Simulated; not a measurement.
Volume per atom (Å³)

A. Ti (hcp, P6₃/mmc)
B. V (bcc, Im-3m)
C. Cr (bcc, Im-3m; non-magnetic, in a one-atom cell that can't hold chromium's antiferromagnetic order)

Computed with an electronic-structure code (plane waves, PAW), the program's default PAW set. Each column's cells are at rest at that level. No structure search was made; lower ones may exist.

| system | PBE | r2SCAN (own geometry) |
|---|---|---|
| A | 17.41 | [?] |
| B | 13.48 | [?] |
| C | 11.56 | 11.33 |

Q: Complete the blanks.

A: 
- A, r2SCAN (own geometry): 17.32
- B, r2SCAN (own geometry): 13.28

The program is a quantum-chemistry and plane-wave code.
